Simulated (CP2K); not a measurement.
# C3H4F2 (SMILES F/C=C\CF): BLYP-D3(BJ)/DZVP-MOLOPT-SR-GTH (core potential)

Aim: the vertical singlet–triplet gap of C3H4F2 at BLYP-D3(BJ)/DZVP-MOLOPT-SR-GTH (core potential), from 2 runs. 

The calculation is run with CP2K 2026.2.

## Step 1: Starting point

C3H4F2 has 9 atoms, charge 0, and is taken as a singlet. SMILES: `F/C=C\CF`. Geometry: relaxed at PBE0-D4/def2-TZVP. This is one conformer, not always the lowest.

Bond lengths: F1–C2 1.336 Å, C2–C3 1.320 Å, C3–C4 1.485 Å, C4–F5 1.387 Å, C2–H6 1.084 Å, C3–H7 1.084 Å, C4–H8 1.095 Å, C4–H9 1.091 Å. Some angles: F1–C2–C3 122.6°, C2–C3–C4 124.9°, C3–C4–F5 109.9°, F1–C2–H6 112.2°, C3–C2–H6 125.2°, C2–C3–H7 117.2°, C4–C3–H7 117.9°, C3–C4–H8 111.0°, C3–C4–H9 111.5°, F5–C4–H8 107.0°.

## Step 2: The energy at BLYP-D3(BJ)/DZVP-MOLOPT-SR-GTH (core potential)

Input file calc.inp:

```
&GLOBAL
   PROJECT calc
   RUN_TYPE ENERGY
   PRINT_LEVEL MEDIUM
&END GLOBAL

&FORCE_EVAL
   METHOD Quickstep
   &DFT
      BASIS_SET_FILE_NAME BASIS_MOLOPT
      POTENTIAL_FILE_NAME GTH_POTENTIALS
      CHARGE 0
      MULTIPLICITY 1
      &QS
         METHOD GPW
         EPS_DEFAULT 1.0E-10
      &END QS
      &MGRID
         CUTOFF 400
         REL_CUTOFF 50
         NGRIDS 4
      &END MGRID
      &POISSON
         PERIODIC NONE
         POISSON_SOLVER MULTIPOLE
      &END POISSON
      &SCF
         SCF_GUESS ATOMIC
         EPS_SCF 1.0E-06
         MAX_SCF 50
         &OT ON
            MINIMIZER DIIS
            PRECONDITIONER FULL_ALL
         &END OT
         &OUTER_SCF
            EPS_SCF 1.0E-06
            MAX_SCF 5
         &END OUTER_SCF
      &END SCF
      &XC
         &XC_FUNCTIONAL BLYP
         &END XC_FUNCTIONAL
         &VDW_POTENTIAL
            POTENTIAL_TYPE PAIR_POTENTIAL
            &PAIR_POTENTIAL
               TYPE DFTD3(BJ)
               PARAMETER_FILE_NAME dftd3.dat
               REFERENCE_FUNCTIONAL BLYP
               R_CUTOFF 15
            &END PAIR_POTENTIAL
         &END VDW_POTENTIAL
      &END XC
      &PRINT
         &MOMENTS
            PERIODIC F
            REFERENCE COM
            MAX_MOMENT 1
         &END MOMENTS
         &MO_CUBES
            NLUMO 1
            NHOMO -1
            WRITE_CUBE F
         &END MO_CUBES
         &HIRSHFELD OFF
         &END HIRSHFELD
      &END PRINT
   &END DFT
   &SUBSYS
      &CELL
         ABC [angstrom] 10.4 8.9 10.9
         PERIODIC NONE
      &END CELL
      &COORD
         SCALED T
         F    0.33519712   0.58634270   0.44888991
         C    0.43274519   0.49870225   0.41360550
         C    0.53146635   0.46818539   0.48557798
         C    0.54777404   0.52555618   0.61252294
         F    0.66480288   0.59928652   0.62300917
         H    0.42004327   0.45657865   0.32111927
         H    0.60574519   0.39561236   0.44876147
         H    0.54876442   0.43320787   0.67888073
         H    0.47161058   0.60438764   0.63706422
      &END COORD
      &KIND F
         BASIS_SET DZVP-MOLOPT-SR-GTH-q7
         POTENTIAL GTH-BLYP-q7
      &END KIND
      &KIND C
         BASIS_SET DZVP-MOLOPT-SR-GTH-q4
         POTENTIAL GTH-BLYP-q4
      &END KIND
      &KIND H
         BASIS_SET DZVP-MOLOPT-SR-GTH-q1
         POTENTIAL GTH-BLYP-q1
      &END KIND
   &END SUBSYS
&END FORCE_EVAL
```

Started as:

```bash
$ OMP_NUM_THREADS=1 cp2k.psmp -i calc.inp > calc.out 2>&1
```

Standard output:

```text
CP2K| version string:                                       CP2K version 2026.2
[...]
 GLOBAL| Method name                                                        CP2K
[...]
 GLOBAL| Run type                                                         ENERGY
[...]
 DFT| Spin restricted Kohn-Sham (RKS) calculation                            RKS
 DFT| Multiplicity                                                             1
[...]
 DFT| Charge                                                                   0
[...]
 FUNCTIONAL| BECKE88:
 FUNCTIONAL| LYP:
[...]
 QS| Method:                                                                 GPW
[...]
 QS| Density cutoff [a.u.]:                                                200.0
[...]
 QS| Relative density cutoff [a.u.]:                                        25.0
[...]
                             - Atoms:                                          9
[...]
                             - Spherical basis functions:                     85
[...]
 Number of electrons:                                                         30
[...]
     1 OT DIIS     0.15E+00    0.9     0.18065903       -64.9866145756 -6.50E+01
[...]
    20 OT DIIS     0.15E+00    0.9     0.00000063       -67.8289942804 -6.71E-11
  *** SCF run converged in    20 steps ***
[...]
  Overlap energy of the core charge distribution:               0.00000246602724
  Self energy of the core charge distribution:               -174.97503273659973
  Core Hamiltonian energy:                                     51.01782834212747
  Hartree energy:                                              72.04229305761571
  Exchange-correlation energy:                                -15.90333590492362
  Dispersion energy:                                           -0.01074950461397
  Total energy:                                               -67.82899428036690
[...]
                     Mulliken Population Analysis
 #  Atom  Element  Kind  Atomic population                           Net charge
       1     F        1          7.167198                             -0.167198
       2     C        2          3.864258                              0.135742
       3     C        2          4.018655                             -0.018655
       4     C        2          4.015532                             -0.015532
       5     F        1          7.206619                             -0.206619
       6     H        3          0.944825                              0.055175
       7     H        3          0.942184                              0.057816
       8     H        3          0.919959                              0.080041
       9     H        3          0.920771                              0.079229
 # Total charge                             30.000000                  0.000000
[...]
  Dipole moment [Debye]
    X= -0.6578352E+00 Y= -0.1584778E+01 Z= -0.7055828E+00  Total=      1.8552938
[...]
 HOMO - LUMO gap [eV] :    5.517186
 ENERGY| Total FORCE_EVAL ( QS ) energy [hartree]            -67.828994280366899
[...]
```

It took 21 s on 1 thread of Arm Neoverse V1, shared host; peak memory 0.78 GiB.

## Step 3: The triplet, same level

Input file molecule.xyz:

```xyz
9

F     -1.771300     0.696200    -0.764200
C     -0.756800    -0.083800    -1.148800
C      0.269900    -0.355400    -0.364300
C      0.439500     0.155200     1.019400
F      1.656600     0.811400     1.133700
H     -0.888900    -0.458700    -2.156900
H      1.042400    -1.001300    -0.765600
H      0.449800    -0.666700     1.742700
H     -0.352600     0.856800     1.286900
```

Input file gas.inp:

```
&force_eval
  method QS
  &dft
    basis_set_file_name BASIS_MOLOPT
    potential_file_name GTH_POTENTIALS
    multiplicity 3
    uks T
    &qs
      method GPW
      eps_default 1.0E-10
    &end qs
    &mgrid
      cutoff 400
      rel_cutoff 50
      ngrids 4
    &end mgrid
    &poisson
      periodic NONE
      poisson_solver MULTIPOLE
    &end poisson
    &scf
      scf_guess ATOMIC
      eps_scf 1.0E-05
      max_scf 40
      &ot
        minimizer DIIS
        preconditioner FULL_ALL
      &end ot
      &outer_scf
        eps_scf 1.0E-05
        max_scf 2
      &end outer_scf
    &end scf
    &xc
      &xc_functional BLYP
      &end xc_functional
      &vdw_potential
        potential_type PAIR_POTENTIAL
        &pair_potential
          type DFTD3(BJ)
          parameter_file_name dftd3.dat
          reference_functional BLYP
          r_cutoff 15
        &end pair_potential
      &end vdw_potential
    &end xc
    &print
      &moments
        periodic F
        reference COM
        max_moment 1
      &end moments
      &mo_cubes
        nlumo 2
        nhomo -1
        write_cube F
      &end mo_cubes
      &hirshfeld OFF
      &end hirshfeld
    &end print
  &end dft
  &subsys
    &cell
      abc 10.4 8.9 10.9
      periodic NONE
    &end cell
    &topology
      coord_file_name molecule.xyz
      coord_file_format XYZ
      &center_coordinates
      &end center_coordinates
    &end topology
    &kind F
      basis_set DZVP-MOLOPT-SR-GTH-q7
      potential GTH-BLYP-q7
    &end kind
    &kind C
      basis_set DZVP-MOLOPT-SR-GTH-q4
      potential GTH-BLYP-q4
    &end kind
    &kind H
      basis_set DZVP-MOLOPT-SR-GTH-q1
      potential GTH-BLYP-q1
    &end kind
  &end subsys
&end force_eval

&global
  project gas
  run_type ENERGY
  print_level MEDIUM
&end global
```

Started as:

```bash
$ OMP_NUM_THREADS=1 cp2k.psmp -i gas.inp > gas.out 2>&1
```

Standard output:

```text
CP2K| version string:                                       CP2K version 2026.2
[...]
 GLOBAL| Method name                                                        CP2K
[...]
 GLOBAL| Run type                                                         ENERGY
[...]
 DFT| Spin unrestricted (spin-polarized) Kohn-Sham calculation               UKS
 DFT| Multiplicity                                                             3
[...]
 DFT| Charge                                                                   0
[...]
 FUNCTIONAL| BECKE88:
 FUNCTIONAL| LYP:
[...]
 QS| Method:                                                                 GPW
[...]
 QS| Density cutoff [a.u.]:                                                200.0
[...]
 QS| Relative density cutoff [a.u.]:                                        25.0
[...]
                             - Atoms:                                          9
[...]
                             - Spherical basis functions:                     85
[...]
 Number of electrons:                                                         16
[...]
     1 OT DIIS     0.15E+00    1.7     0.08196195       -65.0843092238 -6.51E+01
[...]
    24 OT DIIS     0.15E+00    1.8     0.00000878       -67.6688031045 -1.40E-07
  *** SCF run converged in    24 steps ***
[...]
  Overlap energy of the core charge distribution:               0.00000246602692
  Self energy of the core charge distribution:               -174.97503273659973
  Core Hamiltonian energy:                                     51.34270592482696
  Hartree energy:                                              71.93871274881336
  Exchange-correlation energy:                                -15.96444200294748
  Dispersion energy:                                           -0.01074950458021
  Total energy:                                               -67.66880310446017
[...]
                     Mulliken Population Analysis
 #  Atom  Element  Kind  Atomic population (alpha,beta) Net charge  Spin moment
       1     F        1         3.628181     3.528964    -0.157145     0.099217
       2     C        2         2.395654     1.487362     0.116984     0.908292
       3     C        2         2.453660     1.547211    -0.000871     0.906449
       4     C        2         2.020890     2.009345    -0.030235     0.011545
       5     F        1         3.621745     3.580312    -0.202057     0.041433
       6     H        3         0.470216     0.476408     0.053377    -0.006192
       7     H        3         0.463136     0.471778     0.065085    -0.008642
       8     H        3         0.481947     0.439972     0.078081     0.041975
       9     H        3         0.464572     0.458648     0.076780     0.005924
 # Total charge and spin       16.000000    14.000000     0.000000     2.000000
[...]
  Dipole moment [Debye]
    X= -0.5965704E+00 Y= -0.1585999E+01 Z= -0.6090203E+00  Total=      1.8006099
[...]
 HOMO - LUMO gap [eV] :    2.594874
 ENERGY| Total FORCE_EVAL ( QS ) energy [hartree]            -67.668803104460167
[...]
```

Run time: 47 s. Hardware: 1 thread of Arm Neoverse V1, shared host; peak memory 1 GiB.

## Step 4: Summary of results

Level: BLYP-D3(BJ)/DZVP-MOLOPT-SR-GTH (core potential).

| quantity | value |
| --- | --- |
| singlet: total energy | -67.82899 Eh |
| singlet: dipole moment | 1.86 D |
| singlet: HOMO energy | -6.40 eV |
| singlet: LUMO energy | -0.88 eV |
| singlet: HOMO–LUMO gap | 5.52 eV |
| singlet: dispersion energy | -28.22 kJ/mol |
| triplet: total energy | -67.66880 Eh |
| triplet: dipole moment | 1.80 D |
| triplet: HOMO energy (highest over α and β) | -2.04 eV |
| triplet: dispersion energy | -28.22 kJ/mol |
| triplet: ⟨S²⟩ | 2.006 |
| vertical energy of the triplet above the singlet | 4.359 eV |

At this shape the triplet lies 4.36 eV (421 kJ/mol) above the singlet.
